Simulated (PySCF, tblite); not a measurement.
# C3H4O3: deprotonation, part 3 of 3

tblite 0.8.0 and PySCF 2.14.0. Atoms count from 0. Earlier steps stand in the parts before.

## 21. Single point (C₃H₄O₃): PBE0-D3(BJ)/def2-TZVP

Geometry: PBE0-D3(BJ)/ma-def2-SVP.

The job: settings as JSON, then the geometry in Å.

```
{"job": {"kind": "sp", "xc": "PBE0", "basis": "def2-TZVP", "d3": "d3bj", "grid": 2}, "charge": 0, "multiplicity": 1}
O      2.677807    -0.188146     0.014285
C      1.494475    -0.103852     0.007445
O      0.644356    -1.080088     0.391483
C     -0.684579    -0.711227     0.063153
C     -0.577578     0.802414    -0.081830
O      0.795937     0.983409    -0.384025
H     -1.358983    -1.035315     0.866214
H     -0.975050    -1.206812    -0.878039
H     -1.185199     1.215295    -0.897389
H     -0.814378     1.334539     0.854272
```

The log of the run:

```text
coarse grid: 9000 points
cycle   1  E = -342.0061812549  dE =  1.266e+00  |g| = 9.976e-01  |ddm| = 2.538e+00
cycle   2  E = -341.6263024327  dE =  3.799e-01  |g| = 1.774e+00  |ddm| = 1.542e+00
cycle   3  E = -342.1684257112  dE = -5.421e-01  |g| = 2.723e-01  |ddm| = 1.106e+00
cycle   4  E = -342.1808294001  dE = -1.240e-02  |g| = 8.598e-02  |ddm| = 1.940e-01
cycle   5  E = -342.1820013544  dE = -1.172e-03  |g| = 1.248e-02  |ddm| = 4.170e-02
cycle   6  E = -342.1820335850  dE = -3.223e-05  |g| = 4.487e-03  |ddm| = 1.070e-02
cycle   7  E = -342.1820374057  dE = -3.821e-06  |g| = 9.626e-04  |ddm| = 2.971e-03
final grid: 88736 points
cycle   8  E = -342.1778593852  dE = -3.968e-05  |g| = 1.417e-02  |ddm| = 4.404e-02
cycle   9  E = -342.1778162443  dE =  4.314e-05  |g| = 2.111e-02  |ddm| = 1.705e-02
cycle  10  E = -342.1778924939  dE = -7.625e-05  |g| = 2.068e-03  |ddm| = 1.091e-02
cycle  11  E = -342.1778932061  dE = -7.122e-07  |g| = 4.372e-04  |ddm| = 1.194e-03
cycle  12  E = -342.1778932367  dE = -3.054e-08  |g| = 1.235e-04  |ddm| = 2.848e-04
cycle  13  E = -342.1778932398  dE = -3.157e-09  |g| = 2.586e-05  |ddm| = 9.374e-05
converged SCF energy = -342.1778932398
```

Wall time 14 s (1 thread of Arm Neoverse N1, shared host).

## 22. Single point (C3H3O3−): PBE0-D3(BJ)/def2-TZVP

Geometry: PBE0-D3(BJ)/ma-def2-SVP.

The job: settings as JSON, then the geometry in Å.

```
{"job": {"kind": "sp", "xc": "PBE0", "basis": "def2-TZVP", "d3": "d3bj", "grid": 2}, "charge": -1, "multiplicity": 1}
O      2.670410    -0.160997     0.129927
C      1.460594    -0.093361     0.069039
O      0.622095    -1.003440     0.529214
C     -0.772424    -0.714536     0.049116
C     -0.614092     0.746718    -0.138398
O      0.813868     0.952590    -0.474048
H     -0.787092    -1.187436    -0.958746
H     -1.231196     1.166209    -0.948443
H     -0.761709     1.354041     0.779047
```

The log of the run:

```text
coarse grid: 8376 points
cycle   1  E = -341.3510891463  dE =  1.129e+00  |g| = 1.032e+00  |ddm| = 2.550e+00
cycle   2  E = -341.0837691396  dE =  2.673e-01  |g| = 1.637e+00  |ddm| = 2.008e+00
cycle   3  E = -341.5420901398  dE = -4.583e-01  |g| = 2.176e-01  |ddm| = 1.182e+00
cycle   4  E = -341.5502506310  dE = -8.160e-03  |g| = 8.535e-02  |ddm| = 2.315e-01
cycle   5  E = -341.5514235234  dE = -1.173e-03  |g| = 1.936e-02  |ddm| = 5.546e-02
cycle   6  E = -341.5514942667  dE = -7.074e-05  |g| = 6.604e-03  |ddm| = 2.068e-02
cycle   7  E = -341.5515020091  dE = -7.742e-06  |g| = 1.978e-03  |ddm| = 5.559e-03
final grid: 83368 points
cycle   8  E = -341.5478531183  dE = -2.822e-05  |g| = 1.470e-02  |ddm| = 4.437e-02
cycle   9  E = -341.5478017450  dE =  5.137e-05  |g| = 2.240e-02  |ddm| = 2.262e-02
cycle  10  E = -341.5478903224  dE = -8.858e-05  |g| = 1.065e-03  |ddm| = 1.359e-02
cycle  11  E = -341.5478904789  dE = -1.565e-07  |g| = 5.031e-04  |ddm| = 8.642e-04
cycle  12  E = -341.5478905228  dE = -4.392e-08  |g| = 1.015e-04  |ddm| = 3.614e-04
cycle  13  E = -341.5478905247  dE = -1.883e-09  |g| = 3.349e-05  |ddm| = 9.507e-05
converged SCF energy = -341.5478905247
```

Wall time 13 s (1 thread of Arm Neoverse N1, shared host).

## 23. Deprotonation: PBE0-D3(BJ)/def2-TZVP

This step combines the energies above: geometries from PBE0-D3(BJ)/ma-def2-SVP, zero-point and thermal terms from PBE0-D3(BJ)/ma-def2-SVP.

The job: settings as JSON, then the geometry in Å.

```
{"job": {"kind": "ac", "geom": {"xc": "PBE0", "basis": "ma-def2-SVP", "d3": "d3bj", "grid": 1}, "hess": 1, "level": {"xc": "PBE0", "basis": "def2-TZVP", "d3": "d3bj"}}, "charge": 0, "multiplicity": 1}
O      2.677807    -0.188146     0.014285
C      1.494475    -0.103852     0.007445
O      0.644356    -1.080088     0.391483
C     -0.684579    -0.711227     0.063153
C     -0.577578     0.802414    -0.081830
O      0.795937     0.983409    -0.384025
H     -1.358983    -1.035315     0.866214
H     -0.975050    -1.206812    -0.878039
H     -1.185199     1.215295    -0.897389
H     -0.814378     1.334539     0.854272
```

Output (the driver's rows laid out field by field):

```text
deprotonation site by site, PBE0-D3(BJ)/def2-TZVP // PBE0-D3(BJ)/ma-def2-SVP

row 1
  formula                 C3H3O3
  charge                  -1
  multiplicity            1
  smiles                  O=C1O[CH-]CO1
  kept                    yes
  pieces                  1
  point_group             C1
  atom                    3
  element                 C
  electronic              1654.07
  enthalpy                1619.23
  free_energy             1586.14
  share_gas               1.0
```

Wall time 27 s (1 thread of Arm Neoverse N1, shared host).

Energy needed to remove a proton (kJ/mol, gas phase, 298 K for the thermal columns):

```
site        product  electronic  enthalpy  free energy
  C3  O=C1O[CH-]CO1      1654.1    1619.2       1586.1
```

## 24. Single point (C3H4O3): PBE0-D3(BJ)/cc-pVTZ

Geometry: PBE0-D3(BJ)/ma-def2-SVP.

The job, as its differences from that of step 23:

```diff
@@ -1,2 +1,2 @@
-{"job": {"kind": "ac", "geom": {"xc": "PBE0", "basis": "ma-def2-SVP", "d3": "d3bj", "grid": 1}, "hess": 1, "level": {"xc": "PBE0", "basis": "def2-TZVP", "d3": "d3bj"}}, "charge": 0, "multiplicity": 1}
+{"job": {"kind": "sp", "xc": "PBE0", "basis": "cc-pVTZ", "d3": "d3bj", "grid": 2}, "charge": 0, "multiplicity": 1}
 O      2.677807    -0.188146     0.014285
```

The log of the run:

```text
coarse grid: 9000 points
cycle   1  E = -342.0045155821  dE =  1.262e+00  |g| = 9.975e-01  |ddm| = 6.300e+00
cycle   2  E = -341.6321224079  dE =  3.724e-01  |g| = 1.768e+00  |ddm| = 2.910e+00
cycle   3  E = -342.1660554346  dE = -5.339e-01  |g| = 2.709e-01  |ddm| = 1.984e+00
cycle   4  E = -342.1782712113  dE = -1.222e-02  |g| = 8.414e-02  |ddm| = 3.722e-01
cycle   5  E = -342.1793711138  dE = -1.100e-03  |g| = 1.287e-02  |ddm| = 9.177e-02
cycle   6  E = -342.1794051703  dE = -3.406e-05  |g| = 4.518e-03  |ddm| = 2.559e-02
cycle   7  E = -342.1794089676  dE = -3.797e-06  |g| = 9.834e-04  |ddm| = 6.187e-03
final grid: 88736 points
cycle   8  E = -342.1637607479  dE = -4.561e-05  |g| = 1.471e-02  |ddm| = 8.007e-02
cycle   9  E = -342.1637155882  dE =  4.516e-05  |g| = 2.182e-02  |ddm| = 4.033e-02
cycle  10  E = -342.1637962141  dE = -8.063e-05  |g| = 2.088e-03  |ddm| = 2.429e-02
cycle  11  E = -342.1637969358  dE = -7.217e-07  |g| = 4.276e-04  |ddm| = 2.479e-03
cycle  12  E = -342.1637969650  dE = -2.916e-08  |g| = 1.193e-04  |ddm| = 5.458e-04
cycle  13  E = -342.1637969678  dE = -2.873e-09  |g| = 2.851e-05  |ddm| = 1.998e-04
converged SCF energy = -342.1637969678
```

It took 17 s on 1 thread of Arm Neoverse N1, shared host.

## 25. Single point (C3H3O3−): PBE0-D3(BJ)/cc-pVTZ

Geometry: PBE0-D3(BJ)/ma-def2-SVP.

The job: settings as JSON, then the geometry in Å.

```
{"job": {"kind": "sp", "xc": "PBE0", "basis": "cc-pVTZ", "d3": "d3bj", "grid": 2}, "charge": -1, "multiplicity": 1}
O      2.670410    -0.160997     0.129927
C      1.460594    -0.093361     0.069039
O      0.622095    -1.003440     0.529214
C     -0.772424    -0.714536     0.049116
C     -0.614092     0.746718    -0.138398
O      0.813868     0.952590    -0.474048
H     -0.787092    -1.187436    -0.958746
H     -1.231196     1.166209    -0.948443
H     -0.761709     1.354041     0.779047
```

The log of the run:

```text
coarse grid: 8376 points
cycle   1  E = -341.3469013537  dE =  1.129e+00  |g| = 1.033e+00  |ddm| = 5.946e+00
cycle   2  E = -341.0924467025  dE =  2.545e-01  |g| = 1.623e+00  |ddm| = 3.342e+00
cycle   3  E = -341.5356902461  dE = -4.432e-01  |g| = 2.186e-01  |ddm| = 1.903e+00
cycle   4  E = -341.5439735136  dE = -8.283e-03  |g| = 8.324e-02  |ddm| = 3.868e-01
cycle   5  E = -341.5450544694  dE = -1.081e-03  |g| = 2.032e-02  |ddm| = 1.014e-01
cycle   6  E = -341.5451315528  dE = -7.708e-05  |g| = 6.411e-03  |ddm| = 4.032e-02
cycle   7  E = -341.5451386534  dE = -7.101e-06  |g| = 2.014e-03  |ddm| = 9.464e-03
final grid: 83368 points
cycle   8  E = -341.5300463768  dE = -3.058e-05  |g| = 1.524e-02  |ddm| = 7.152e-02
cycle   9  E = -341.5299934335  dE =  5.294e-05  |g| = 2.307e-02  |ddm| = 4.653e-02
cycle  10  E = -341.5300859359  dE = -9.250e-05  |g| = 1.111e-03  |ddm| = 2.741e-02
cycle  11  E = -341.5300861157  dE = -1.798e-07  |g| = 4.720e-04  |ddm| = 1.653e-03
cycle  12  E = -341.5300861541  dE = -3.840e-08  |g| = 1.012e-04  |ddm| = 6.111e-04
cycle  13  E = -341.5300861559  dE = -1.805e-09  |g| = 3.565e-05  |ddm| = 1.846e-04
converged SCF energy = -341.5300861559
```

Run time: 15 s. Hardware: 1 thread of Arm Neoverse N1, shared host.

## 26. Deprotonation: PBE0-D3(BJ)/cc-pVTZ

This step combines the energies above: geometries from PBE0-D3(BJ)/ma-def2-SVP, zero-point and thermal terms from PBE0-D3(BJ)/ma-def2-SVP.

The job: settings as JSON, then the geometry in Å.

```
{"job": {"kind": "ac", "geom": {"xc": "PBE0", "basis": "ma-def2-SVP", "d3": "d3bj", "grid": 1}, "hess": 1, "level": {"xc": "PBE0", "basis": "cc-pVTZ", "d3": "d3bj"}}, "charge": 0, "multiplicity": 1}
O      2.677807    -0.188146     0.014285
C      1.494475    -0.103852     0.007445
O      0.644356    -1.080088     0.391483
C     -0.684579    -0.711227     0.063153
C     -0.577578     0.802414    -0.081830
O      0.795937     0.983409    -0.384025
H     -1.358983    -1.035315     0.866214
H     -0.975050    -1.206812    -0.878039
H     -1.185199     1.215295    -0.897389
H     -0.814378     1.334539     0.854272
```

Output (the driver's rows laid out field by field):

```text
deprotonation site by site, PBE0-D3(BJ)/cc-pVTZ // PBE0-D3(BJ)/ma-def2-SVP

row 1
  formula                 C3H3O3
  charge                  -1
  multiplicity            1
  smiles                  O=C1O[CH-]CO1
  kept                    yes
  pieces                  1
  point_group             C1
  atom                    3
  element                 C
  electronic              1663.81
  enthalpy                1628.97
  free_energy             1595.88
  share_gas               1.0
```

Wall time 32 s (1 thread of Arm Neoverse N1, shared host).

Energy needed to remove a proton (kJ/mol, gas phase, 298 K for the thermal columns):

| site | product | electronic | enthalpy | free energy |
| --- | --- | --- | --- | --- |
| C3 | O=C1O[CH-]CO1 | 1663.8 | 1629.0 | 1595.9 |

## 27. Single point (C₃H₄O₃): PBE0-D3(BJ)/6-31+G*

Geometry: PBE0-D3(BJ)/ma-def2-SVP.

The job, as its differences from that of step 26:

```diff
@@ -1,2 +1,2 @@
-{"job": {"kind": "ac", "geom": {"xc": "PBE0", "basis": "ma-def2-SVP", "d3": "d3bj", "grid": 1}, "hess": 1, "level": {"xc": "PBE0", "basis": "cc-pVTZ", "d3": "d3bj"}}, "charge": 0, "multiplicity": 1}
+{"job": {"kind": "sp", "xc": "PBE0", "basis": "6-31+G*", "d3": "d3bj", "grid": 2}, "charge": 0, "multiplicity": 1}
 O      2.677807    -0.188146     0.014285
```

The log of the run:

```text
coarse grid: 9000 points
cycle   1  E = -341.9319321737  dE =  1.285e+00  |g| = 9.291e-01  |ddm| = 3.179e+00
cycle   2  E = -341.5769541538  dE =  3.550e-01  |g| = 1.666e+00  |ddm| = 2.206e+00
cycle   3  E = -342.0846418655  dE = -5.077e-01  |g| = 2.603e-01  |ddm| = 1.512e+00
cycle   4  E = -342.0969302200  dE = -1.229e-02  |g| = 7.256e-02  |ddm| = 2.522e-01
cycle   5  E = -342.0978619269  dE = -9.317e-04  |g| = 9.315e-03  |ddm| = 4.794e-02
cycle   6  E = -342.0978807118  dE = -1.878e-05  |g| = 3.749e-03  |ddm| = 1.148e-02
cycle   7  E = -342.0978836778  dE = -2.966e-06  |g| = 7.598e-04  |ddm| = 3.481e-03
final grid: 88736 points
cycle   8  E = -342.0458393358  dE = -2.334e-06  |g| = 1.289e-02  |ddm| = 3.311e-02
cycle   9  E = -342.0458003948  dE =  3.894e-05  |g| = 1.938e-02  |ddm| = 2.497e-02
cycle  10  E = -342.0458704870  dE = -7.009e-05  |g| = 2.033e-03  |ddm| = 1.581e-02
cycle  11  E = -342.0458712572  dE = -7.702e-07  |g| = 2.326e-04  |ddm| = 1.550e-03
cycle  12  E = -342.0458712670  dE = -9.806e-09  |g| = 8.271e-05  |ddm| = 2.626e-04
converged SCF energy = -342.0458712670
```

Run time: 5.3 s. Hardware: 1 thread of Arm Neoverse N1, shared host.

## 28. Single point (C₃H₃O₃−): PBE0-D3(BJ)/6-31+G*

Geometry: PBE0-D3(BJ)/ma-def2-SVP.

The job: settings as JSON, then the geometry in Å.

```
{"job": {"kind": "sp", "xc": "PBE0", "basis": "6-31+G*", "d3": "d3bj", "grid": 2}, "charge": -1, "multiplicity": 1}
O      2.670410    -0.160997     0.129927
C      1.460594    -0.093361     0.069039
O      0.622095    -1.003440     0.529214
C     -0.772424    -0.714536     0.049116
C     -0.614092     0.746718    -0.138398
O      0.813868     0.952590    -0.474048
H     -0.787092    -1.187436    -0.958746
H     -1.231196     1.166209    -0.948443
H     -0.761709     1.354041     0.779047
```

The log of the run:

```text
coarse grid: 8376 points
cycle   1  E = -341.2818770247  dE =  1.144e+00  |g| = 9.631e-01  |ddm| = 3.204e+00
cycle   2  E = -341.0212927592  dE =  2.606e-01  |g| = 1.541e+00  |ddm| = 3.871e+00
cycle   3  E = -341.4646271318  dE = -4.433e-01  |g| = 2.039e-01  |ddm| = 2.489e+00
cycle   4  E = -341.4721019413  dE = -7.475e-03  |g| = 7.431e-02  |ddm| = 3.133e-01
cycle   5  E = -341.4731213533  dE = -1.019e-03  |g| = 1.209e-02  |ddm| = 6.433e-02
cycle   6  E = -341.4731476437  dE = -2.629e-05  |g| = 6.274e-03  |ddm| = 3.798e-02
cycle   7  E = -341.4731553372  dE = -7.693e-06  |g| = 1.571e-03  |ddm| = 8.235e-03
final grid: 83368 points
cycle   8  E = -341.4215824724  dE =  4.768e-07  |g| = 1.294e-02  |ddm| = 4.326e-02
cycle   9  E = -341.4215378498  dE =  4.462e-05  |g| = 1.996e-02  |ddm| = 4.741e-02
cycle  10  E = -341.4216151368  dE = -7.729e-05  |g| = 9.236e-04  |ddm| = 2.658e-02
cycle  11  E = -341.4216152877  dE = -1.509e-07  |g| = 2.710e-04  |ddm| = 1.106e-03
cycle  12  E = -341.4216153009  dE = -1.326e-08  |g| = 8.261e-05  |ddm| = 7.506e-04
cycle  13  E = -341.4216153024  dE = -1.479e-09  |g| = 2.421e-05  |ddm| = 1.580e-04
converged SCF energy = -341.4216153024
```

Wall time 5.3 s (1 thread of Arm Neoverse N1, shared host).

## 29. Deprotonation: PBE0-D3(BJ)/6-31+G*

This step combines the energies above: geometries from PBE0-D3(BJ)/ma-def2-SVP, zero-point and thermal terms from PBE0-D3(BJ)/ma-def2-SVP.

The job: settings as JSON, then the geometry in Å.

```
{"job": {"kind": "ac", "geom": {"xc": "PBE0", "basis": "ma-def2-SVP", "d3": "d3bj", "grid": 1}, "hess": 1, "level": {"xc": "PBE0", "basis": "6-31+G*", "d3": "d3bj"}}, "charge": 0, "multiplicity": 1}
O      2.677807    -0.188146     0.014285
C      1.494475    -0.103852     0.007445
O      0.644356    -1.080088     0.391483
C     -0.684579    -0.711227     0.063153
C     -0.577578     0.802414    -0.081830
O      0.795937     0.983409    -0.384025
H     -1.358983    -1.035315     0.866214
H     -0.975050    -1.206812    -0.878039
H     -1.185199     1.215295    -0.897389
H     -0.814378     1.334539     0.854272
```

Output (the driver's rows laid out field by field):

```text
deprotonation site by site, PBE0-D3(BJ)/6-31+G* // PBE0-D3(BJ)/ma-def2-SVP

row 1
  formula                 C3H3O3
  charge                  -1
  multiplicity            1
  smiles                  O=C1O[CH-]CO1
  kept                    yes
  pieces                  1
  point_group             C1
  atom                    3
  element                 C
  electronic              1638.98
  enthalpy                1604.14
  free_energy             1571.05
  share_gas               1.0
```

It took 11 s on 1 thread of Arm Neoverse N1, shared host.

Energy needed to remove a proton (kJ/mol, gas phase, 298 K for the thermal columns):

| site | product | electronic | enthalpy | free energy |
| --- | --- | --- | --- | --- |
| C3 | O=C1O[CH-]CO1 | 1639.0 | 1604.1 | 1571.0 |

## 30. Outcome

What follows sums up all 3 parts.

```
                                             quantity                  value
            strongest single infrared mode (GFN2-xTB)  1864 cm⁻¹, 739 km/mol
                         zero-point energy (GFN2-xTB)          45.2 kcal/mol
                                          point group                     C2
                 rotational constants (main isotopes)   8.16, 3.88, 2.75 GHz
   ΔH of deprotonation, C3 (PBE0-D3(BJ)/ma-def2-TZVP)          1609.0 kJ/mol
    ΔH of deprotonation, C3 (PBE0-D3(BJ)/aug-cc-pVDZ)          1602.9 kJ/mol
ΔH of deprotonation, C3 (PBE0-D3(BJ)/6-311++G(2d,2p))          1608.4 kJ/mol
      ΔH of deprotonation, C3 (PBE0-D3(BJ)/def2-TZVP)          1619.2 kJ/mol
        ΔH of deprotonation, C3 (PBE0-D3(BJ)/cc-pVTZ)          1629.0 kJ/mol
        ΔH of deprotonation, C3 (PBE0-D3(BJ)/6-31+G*)          1604.1 kJ/mol
```

What this shows: No mode is imaginary among the 24: a minimum at this level. The strongest single mode, at 1864 cm⁻¹, moves mainly C1 and O0. Unscaled tight-binding wavenumbers are off by several per cent, some by more. Its intensities can rank the bands wrongly. Relaxing lowered the energy by 0.031 eV in 17 steps; the close pair that moved most is C3–C4, from 1.543 to 1.524 Å (PBE0/ma-def2-SVP). The ΔH of deprotonation at C3 is 1609.0 kJ/mol at PBE0-D3(BJ)/ma-def2-TZVP; zero-point and thermal terms move it by -34.9 kJ/mol from the electronic value. def2-TZVP has no diffuse functions, so free anions lie too high and their energies here are off. cc-pVTZ has no diffuse functions, so free anions lie too high and their energies here are off.

The anion's highest level is positive in at least one run, so there the basis alone may hold the extra electron.
